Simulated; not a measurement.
## Molecular dynamics of C$_{2}$HNO$_{2}$

Input:

```yaml
crystal:
  periodic: [false, false, false]
  atoms:
    - { symbol: "N", position_ang: [1.290515, -1.959361, 0.670388] }
    - { symbol: C, position_ang: [0.754389, -0.925406, 0.77524] }
    - { symbol: O, position_ang: [0.173605, 0.191276, 0.86767] }
    - { symbol: C, position_ang: [-0.759763, 0.939017, -0.791561] }
    - { symbol: O, position_ang: [-0.261771, 1.039975, -1.798432] }
    - { symbol: H, position_ang: [-1.154875, 0.6505, 0.230494] }
basis:
  gaussian: { orbitals: def2-SVP }
hamiltonian:
  xc: pbe0
  dispersion: d4
md:
  timestep: 0.5
  n_steps: 200
  ensemble: nve
  temperature: 100.0
  initial_velocities: maxwell_boltzmann
  seed: 6260
```

Command:

```bash
$ dft run input.yaml --threads 1 --pin off --max-ram 2048MiB --backend cpu --events-out ev --progress --plain --runs-dir out
```

It starts at the highest image of a converged band, a first-order saddle point between two minima.

Output, in part (step lines, the closing report, with atoms numbered from 0):

```
md step     0: t =     0.00 fs  T =   100.0 K  F+E_penalty+E_count = -7656.25779531 eV  E_kin = 0.051704 eV  conserved = -7656.20609131 eV  (28 SCF iters)
md step     1: t =     0.50 fs  T =    98.6 K  F+E_penalty+E_count = -7656.25708636 eV  E_kin = 0.051004 eV  conserved = -7656.20608213 eV  (27 SCF iters)
md step     2: t =     1.00 fs  T =    94.7 K  F+E_penalty+E_count = -7656.25503468 eV  E_kin = 0.048975 eV  conserved = -7656.20605965 eV  (27 SCF iters)
md step     3: t =     1.50 fs  T =    88.9 K  F+E_penalty+E_count = -7656.25198958 eV  E_kin = 0.045961 eV  conserved = -7656.20602840 eV  (28 SCF iters)
md step     4: t =     2.00 fs  T =    82.1 K  F+E_penalty+E_count = -7656.24844109 eV  E_kin = 0.042447 eV  conserved = -7656.20599405 eV  (28 SCF iters)
md step     5: t =     2.50 fs  T =    75.4 K  F+E_penalty+E_count = -7656.24493068 eV  E_kin = 0.038968 eV  conserved = -7656.20596224 eV  (27 SCF iters)
md step     6: t =     3.00 fs  T =    69.7 K  F+E_penalty+E_count = -7656.24196074 eV  E_kin = 0.036023 eV  conserved = -7656.20593793 eV  (26 SCF iters)
md step     7: t =     3.50 fs  T =    65.7 K  F+E_penalty+E_count = -7656.23991701 eV  E_kin = 0.033993 eV  conserved = -7656.20592438 eV  (27 SCF iters)
[... lines left out ...]
Total energy: -7657.11602188 eV, -281.3938236245 hartree
Atom 0 at     1.214147    -1.854326     0.340811 Å, force    -0.811464     2.284956     2.102699 eV/Å
Atom 1 at     0.907242    -1.064489     1.172508 Å, force     0.101496    -1.519131    -0.781031 eV/Å
Atom 2 at     0.642283    -0.256277     2.168009 Å, force    11.126858    -0.890436    -4.651684 eV/Å
Atom 3 at    -1.295809     1.580965    -2.482678 Å, force    -1.259877     0.742708    -0.747382 eV/Å
Atom 4 at    -0.439714     1.072699    -1.978892 Å, force     1.267724    -0.753689     0.766586 eV/Å
Atom 5 at    -0.142205    -0.216857     2.452578 Å, force   -10.424736     0.135593     3.310813 eV/Å
Dipole moment:    -0.423937     0.350803     0.539344 e Å
```

The steps, from the saved trajectory:

```tsv
time (fs)	T (K)	potential energy less start (eV)	conserved less start (meV/atom)
0.0	100	0.000	0.00
3.0	70	0.016	0.03
6.0	75	0.013	0.01
9.0	76	0.012	0.01
12.0	78	0.012	0.04
15.0	201	-0.052	0.05
18.0	638	-0.277	0.19
21.0	1851	-0.914	-1.46
24.0	1987	-0.988	-2.05
27.0	1565	-0.756	0.21
30.0	2079	-1.023	0.04
33.0	1596	-0.759	2.48
36.0	2654	-1.323	-0.44
39.0	1906	-0.931	0.40
42.0	2445	-1.225	-2.13
45.0	2916	-1.465	-1.54
48.0	1652	-0.799	0.51
51.0	3020	-1.531	-3.50
54.0	3154	-1.595	-2.69
57.0	1576	-0.760	0.51
60.0	2995	-1.513	-2.65
63.0	2882	-1.459	-3.47
66.0	1672	-0.810	0.48
69.0	2890	-1.451	-1.47
72.0	2210	-1.102	-1.86
75.0	1694	-0.822	0.42
78.0	2618	-1.306	-0.64
81.0	1902	-0.925	1.15
84.0	2010	-0.986	0.26
87.0	2216	-1.094	-0.03
90.0	1578	-0.746	2.94
93.0	2394	-1.187	-0.18
96.0	1967	-0.964	0.26
99.0	1848	-0.902	0.26
```

The run went to its last step. The conserved energy stayed within 3.5 meV per atom of its start (net change 0.63 meV per atom), so there is no drift, though single steps change it by up to 24 meV in the whole system, a sign of fast motions only just resolved. The system heated up, since it started high on the potential surface and ran downhill. A run of 0.1 ps of so small a system gives no equilibrium averages. The orbitals stay closed-shell, which can raise the energy where a bond breaks towards radicals; this wasn't checked here.

The step under study would form O3–H6 and break C4–H6. These pairs go: O3–H6 1.54 → 0.84 Å, C4–H6 1.13 → 5.38 Å. In the last frame they stand as after the step (other bonds may differ from the relaxed reactants and products). It ends as CHNO + CO. Pairs count as bonded within 1.25 times the sum of covalent radii (0.12 Å more for H–H).

Last frame:

```xyz
6
Properties=species:S:1:pos:R:3
N 1.214 -1.854 0.341
C 0.907 -1.065 1.173
O 0.642 -0.256 2.168
C -1.296 1.581 -2.483
O -0.440 1.073 -1.979
H -0.142 -0.217 2.453
```

Time of the run: 3.8 min on 1 CPU thread of a shared host.
